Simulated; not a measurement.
Input:

Input:
```yaml
crystal:
  periodic: [false, false, false]
  atoms:
    - {symbol: C, position_ang: [-0.00000000, -0.00000000, -0.59839493]}
    - {symbol: C, position_ang: [0.00000000, 0.00000000, 0.59839493]}
    - {symbol: H, position_ang: [0.00000000, 0.00000000, 1.66106699]}
    - {symbol: H, position_ang: [-0.00000000, -0.00000000, -1.66106699]}
basis:
  gaussian:
    orbitals: def2-TZVPD
hamiltonian:
  xc: {name: PBE}
output: {forces: true}
```

Question: Predict the final energy.

Answer: -77.25138 Eh (PBE/def2-TZVPD). The basis has 92 functions.
